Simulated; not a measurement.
Basis-set extrapolation for C$_{3}$H$_{9}$NO, SMILES `CC(N)CO` (PBE0-D4/def2-TZVP geometry, frozen core, the Gaussian-basis code of the program). Multiplicity 1, RHF reference.

```
                      def2-TZVPP   def2-QZVPP
                 HF  -248.249121  -248.260998
    MP2 correlation    -0.986848    -1.054970
CCSD(T) correlation    -1.067439      not run
```

Energies in hartree. Use E(X) = E(∞) + A·exp(−7.88·√X) for Hartree–Fock and E(X) = E(∞) + B·X^(−2.97) for correlation, with X = 3 and 4, and add CCSD(T) minus MP2 of the smaller set to the MP2 limit.

What is the CCSD(T) energy at the basis-set limit?

HF limit: -248.260998 + (-0.011877) × 0.13774 = -248.26263. MP2 limit: -1.054970 + (-0.068122) × 0.74074 = -1.10543. Higher-order term: -1.067439 − (-0.986848) = -0.08059. Total: -249.44865 hartree, 346.8 kJ/mol below CCSD(T)/def2-TZVPP.

Wall-clock times of runs on this molecule (14 atoms): PBE0-D4/def2-TZVPP single point, 3.4 s; CCSD(T)/def2-TZVPP single point, 5.1 min. They ran on 4 threads of Arm Neoverse V2. The hosts were shared, and the program was a development build.
